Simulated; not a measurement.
Reaction: C3H8O (SMILES CCCO) → C2H5 (SMILES [CH2]C, doublet) + CH3O (SMILES O[CH2], doublet) (the C-C bond breaks)
Each species at its own B3LYP-D3(BJ)/def2-TZVP minimum, one conformer.

Total energies in hartree. Open shells are spin-unrestricted; no spin-orbit coupling. Cores are frozen in correlated methods. No relativity.

```csv
species,HF/cc-pVTZ,CCSD(T)/cc-pVTZ,HF/cc-pVQZ,CCSD(T)/cc-pVQZ,CCSD(T)/cc-pVDZ,CCSDT(Q)/cc-pVDZ
1: C3H8O (SMILES C(O)CC),-193.19017,-194.03478,-193.20431,-194.09592,-193.82103,-193.82313
"2: C2H5 (SMILES [CH2]C, doublet)",-78.62785,-79.00245,-78.63306,-79.02569,-78.91562,-78.91668
"3: CH3O (SMILES [CH2]O, doublet)",-114.46247,-114.88799,-114.47189,-114.92463,-114.76395,-114.76519
```

Problem. Work out the bond dissociation energy (0 K, harmonic B3LYP-D3(BJ) zero-point energies) in kcal/mol: take Hartree-Fock from cc-pVQZ, extrapolate the CCSD(T) correlation energy as X^-3 (X = 3, 4), and add CCSDT(Q) - CCSD(T) in cc-pVDZ. The further terms named in the bracket sum to -0.01195 hartree. 1 hartree = 627.51 kcal/mol.

Solution. 
Species 1: correlation (64·(-0.89161) - 27·(-0.84461))/37 = -0.92591; step -0.00210; E1 = -193.20431 + (-0.92591) + (-0.00210) = -194.13232
Species 2: correlation (64·(-0.39263) - 27·(-0.37460))/37 = -0.40579; step -0.00106; E2 = -78.63306 + (-0.40579) + (-0.00106) = -79.03991
Species 3: correlation (64·(-0.45274) - 27·(-0.42552))/37 = -0.47260; step -0.00124; E3 = -114.47189 + (-0.47260) + (-0.00124) = -114.94573
-1·E1 +1·E2 +1·E3 -0.01195 = 0.13473 hartree = 84.5 kcal/mol.
